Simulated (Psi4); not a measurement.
# wB97X-D/6-31G (sweep point 3) run of C4H2 (SMILES C#CC#C)

What is the vertical electron affinity of C4H2 at wB97X-D/6-31G (sweep point 3)? Input form: a Python script.

Program for the calculation: Psi4 1.11.

### Step 1. The molecule

C4H2: 6 atoms, total charge 0, spin state singlet. SMILES: `C#CC#C`. The shape is that of a PBE0-D4/def2-TZVP optimisation.

Bond lengths: C1–C2 1.205 Å, C2–C3 1.364 Å, C3–C4 1.205 Å, C1–H5 1.064 Å, C4–H6 1.064 Å. Angles: C1–C2–C3 180.0°, C2–C3–C4 180.0°, C2–C1–H5 180.0°, C3–C4–H6 180.0°.

### Step 2. A single-point energy at wB97X-D/6-31G (sweep point 3)

run.py

```python
import psi4

psi4.set_memory('1600 MB')
psi4.set_num_threads(1)
psi4.set_output_file('psi4.out', False)

geom = psi4.geometry("""
C      1.419140    -1.102190     0.574700
C      0.512970    -0.398530     0.207720
C     -0.513080     0.398350    -0.207780
C     -1.419150     1.102170    -0.574710
H      2.219890    -1.723930     0.898960
H     -2.219770     1.724120    -0.898890
units angstrom
symmetry c1
""")

psi4.set_options({
    'puream': True,
    'scf_type': 'pk',
    'dft_radial_points': 99,
    'dft_spherical_points': 590,
})

result, w = psi4.energy('wb97x-d/6-31G', return_wfn=True)
print(f'wb97x-d/6-31G energy: {result:.10f} Eh')
for k, v in sorted(psi4.core.scalar_variables().items()):
    print(f'{k:45s} {v:18.10f}')
```

Launch:

```sh
python run.py
```

psi4.out:

```text
Psi4 1.11 release

   => Loading Basis Set <=

    Name: 6-31G
    Role: ORBITAL
    Keyword: BASIS

   => WB97X-D: Empirical Dispersion <=

    Chai and Head-Gordon Dispersion Correction

        s6 =       1.000000

         ---------------------------------------------------------
                                   SCF
                              RKS Reference
                        1 Threads,   1525 MiB Core
         ---------------------------------------------------------

  ==> Geometry <==

    Molecular point group: c1
    Full point group: C1

    Geometry (in Angstrom), charge = 0, multiplicity = 1:

[... 140 lines left out ...]
                        Total Energy        Delta E     RMS |[F,P]|
[... 3 lines left out ...]
   @RKS iter   2:  -153.37016965843560   -5.33738e-02   3.74179e-03 ADIIS/DIIS
[... 2 lines left out ...]
   @RKS iter   5:  -153.38354472082023   -3.06291e-05   1.65191e-05 DIIS
[... 2 lines left out ...]
  Energy and wave function converged.
[... 35 lines left out ...]
    Nuclear Repulsion Energy =             77.3949781538304649
[... 2 lines left out ...]
    DFT Exchange-Correlation Energy =     -15.3357383639783382
[... 2 lines left out ...]
    Total Energy =                       -153.3835451575419029
[... 1 line left out ...]
Computation Completed

Properties will be evaluated at   0.000000,   0.000000,   0.000000 [a0]

Properties computed using the SCF density matrix

 Multipole Moments:

 ------------------------------------------------------------------------------------
     Multipole            Electronic (a.u.)      Nuclear  (a.u.)        Total (a.u.)
 ------------------------------------------------------------------------------------

 L = 1.  Multiply by 2.5417464519 to convert [e a0] to [Debye]
 Dipole X            :         -0.0002072            0.0003054            0.0000982
 Dipole Y            :         -0.0000648            0.0000998            0.0000349
 Dipole Z            :          0.0000009           -0.0000018           -0.0000009
 Magnitude           :                                                    0.0001042

 ------------------------------------------------------------------------------------

	total time  =          3 seconds =       0.05 minutes
```

The script printed:

```text
wb97x-d/6-31G energy: -153.3835451575 Eh
CURRENT ENERGY                                   -153.3835451575
CURRENT REFERENCE ENERGY                         -153.3835451575
DD SOLVATION ENERGY                                 0.0000000000
DFT FUNCTIONAL TOTAL ENERGY                      -153.3828292550
DFT TOTAL ENERGY                                 -153.3835451575
DFT VV10 ENERGY                                     0.0000000000
DFT XC ENERGY                                     -15.3357383640
DISPERSION CORRECTION ENERGY                       -0.0007159025
GRID ELECTRONS ALPHA                               13.0000000243
GRID ELECTRONS BETA                                13.0000000243
GRID ELECTRONS TOTAL                               26.0000000487
NUCLEAR REPULSION ENERGY                           77.3949781538
ONE-ELECTRON ENERGY                              -358.0053814796
PCM POLARIZATION ENERGY                             0.0000000000
PE ENERGY                                           0.0000000000
SCF ITERATION ENERGY                             -153.3835451575
SCF ITERATIONS                                      7.0000000000
SCF TOTAL ENERGY                                 -153.3835451575
TWO-ELECTRON ENERGY                               142.5633124347
WB97X-D DISPERSION CORRECTION ENERGY               -0.0007159025
XC GRID RADIAL POINTS                              99.0000000000
XC GRID SPHERICAL POINTS                          590.0000000000
XC GRID TOTAL POINTS                           328818.0000000000
```

Wall time 5.1 s (1 thread of Intel Xeon 6975P-C (Granite Rapids), shared host); peak memory 0.56 GiB.

### Step 3. The doublet anion, same level

job.py

```python
import psi4

psi4.set_memory(1600000000)
psi4.set_num_threads(1)
psi4.set_output_file('run.log', False)

mol = psi4.geometry("""
-1 2
C      1.419140    -1.102190     0.574700
C      0.512970    -0.398530     0.207720
C     -0.513080     0.398350    -0.207780
C     -1.419150     1.102170    -0.574710
H      2.219890    -1.723930     0.898960
H     -2.219770     1.724120    -0.898890
symmetry c1
""")

psi4.set_options({
    'basis': '6-31G',
    'reference': 'uks',
    'puream': True,
    'scf_type': 'pk',
    'dft_radial_points': 99,
    'dft_spherical_points': 590,
    'maxiter': 100,
})

E, wfn = psi4.energy("WB97X-D", molecule=mol, return_wfn=True)
print(f'WB97X-D energy: {E:.10f} Eh')
for k, v in sorted(psi4.core.scalar_variables().items()):
    print(f'{k:45s} {v:18.10f}')
```

Launch:

```sh
python job.py
```

run.log:

```text
INFO     [psi4.driver.driver:534] Return energy(): -153.30790311754527

    h
    h
    h

    -----------------------------------------------------------------------

    Memory:     1.5 GiB
    Threads:    1
                ecpint, einsums, f̶o̶r̶t̶e̶, gauxc, gcp, g̶d̶m̶a̶, geometric, g̶p̶u̶_̶d̶f̶c̶c̶,
                i̶n̶t̶e̶g̶r̶a̶t̶o̶r̶x̶x̶, i̶p̶i̶, libefp, m̶d̶i̶, m̶p̶2̶d̶, m̶r̶c̶c̶, ooo,
                o̶p̶e̶n̶f̶e̶r̶m̶i̶o̶n̶p̶s̶i̶4̶, pcmsolver, p̶s̶i̶4̶f̶o̶c̶k̶c̶i̶, p̶s̶i̶x̶a̶s̶,
                p̶y̶e̶i̶n̶s̶u̶m̶s̶, r̶e̶s̶p̶, s̶i̶m̶i̶n̶t̶, s̶n̶s̶m̶p̶2̶,
                v̶2̶r̶d̶m̶_̶c̶a̶s̶s̶c̶f̶

   => Loading Basis Set <=

    Name: 6-31G
    Role: ORBITAL
    Keyword: BASIS

   => WB97X-D: Empirical Dispersion <=

    Chai and Head-Gordon Dispersion Correction

        s6 =       1.000000

[... 155 lines left out ...]
   @UKS iter SAD:  -152.45715690090731   -1.52457e+02   0.00000e+00
[... 3 lines left out ...]
   @UKS iter   4:  -153.30772779198890   -1.55897e-03   3.44084e-04 DIIS/ADIIS
[... 3 lines left out ...]
   @UKS iter   8:  -153.30790310083108   -2.68499e-07   1.62293e-06 DIIS
[... 11 lines left out ...]
   @S^2 Expected:                7.500000000E-01
[... 39 lines left out ...]
    Final Occupation by Irrep:
[... 12 lines left out ...]
    Two-Electron Energy =                 149.4253079835997653
[... 3 lines left out ...]
    Total Energy =                       -153.3079031175452656
[... 1 line left out ...]
  UHF NO Occupations:
  HONO-2 :   12  A 1.9998124
  HONO-1 :   13  A 1.9958980
  HONO-0 :   14  A 1.0000000
  LUNO+0 :   15  A 0.0041020
  LUNO+1 :   16  A 0.0001876
  LUNO+2 :   17  A 0.0001817
  LUNO+3 :   18  A 0.0001159

Computation Completed

Properties will be evaluated at   0.000000,   0.000000,   0.000000 [a0]

Properties computed using the SCF density matrix

 Multipole Moments:

 ------------------------------------------------------------------------------------
     Multipole            Electronic (a.u.)      Nuclear  (a.u.)        Total (a.u.)
 ------------------------------------------------------------------------------------

 L = 1.  Multiply by 2.5417464519 to convert [e a0] to [Debye]
 Dipole X            :         -0.0002564            0.0003054            0.0000490
 Dipole Y            :         -0.0000507            0.0000998            0.0000490
 Dipole Z            :          0.0000137           -0.0000018            0.0000119
 Magnitude           :                                                    0.0000703

 ------------------------------------------------------------------------------------

	total time  =          6 seconds =       0.10 minutes
```

Standard output:

```text
WB97X-D energy: -153.3079031175 Eh
CURRENT ENERGY                                   -153.3079031175
CURRENT REFERENCE ENERGY                         -153.3079031175
DD SOLVATION ENERGY                                 0.0000000000
DFT FUNCTIONAL TOTAL ENERGY                      -153.3071872150
DFT TOTAL ENERGY                                 -153.3079031175
DFT VV10 ENERGY                                     0.0000000000
DFT XC ENERGY                                     -15.5153639793
DISPERSION CORRECTION ENERGY                       -0.0007159025
GRID ELECTRONS ALPHA                               14.0000000245
GRID ELECTRONS BETA                                13.0000000241
GRID ELECTRONS TOTAL                               27.0000000486
NUCLEAR REPULSION ENERGY                           77.3949781538
ONE-ELECTRON ENERGY                              -364.6121093731
PCM POLARIZATION ENERGY                             0.0000000000
PE ENERGY                                           0.0000000000
SCF ITERATION ENERGY                             -153.3079031175
SCF ITERATIONS                                      9.0000000000
SCF TOTAL ENERGY                                 -153.3079031175
TWO-ELECTRON ENERGY                               149.4253079836
WB97X-D DISPERSION CORRECTION ENERGY               -0.0007159025
XC GRID RADIAL POINTS                              99.0000000000
XC GRID SPHERICAL POINTS                          590.0000000000
XC GRID TOTAL POINTS                           328818.0000000000
```

Wall time 7.2 s (1 thread of Intel Xeon 6975P-C (Granite Rapids), shared host); peak memory 0.57 GiB.

### Step 4. Outcome

Level: wB97X-D/6-31G (sweep point 3).

| quantity | value |
| --- | --- |
| singlet C4H2: total energy | -153.38355 Eh |
| singlet C4H2: dipole moment | 0.00 D |
| singlet C4H2: HOMO energy | -9.21 eV |
| singlet C4H2: LUMO energy | 1.50 eV |
| singlet C4H2: HOMO–LUMO gap | 10.71 eV |
| singlet C4H2: dispersion energy | -1.88 kJ/mol |
| doublet anion: total energy | -153.30790 Eh |
| doublet anion: HOMO energy (highest over α and β) | 2.62 eV |
| doublet anion: LUMO energy (lowest over α and β) | 8.05 eV |
| doublet anion: dispersion energy | -1.88 kJ/mol |
| doublet anion: ⟨S²⟩ | 0.760 |
| vertical electron affinity (to the doublet anion) | -2.058 eV |

**Reading.** The anion lies 2.06 eV (47 kcal/mol) above the neutral: the electron isn't bound at this level, and such a value depends on the basis. Without diffuse functions anions come out too high. The HOMO of this anion lies above zero, so its frontier levels hang on the basis. The HOMO (doublet anion) lies at positive energy, 2.62 eV: either the electron is unbound or self-interaction and a compact basis push the level up; values depend on the basis.
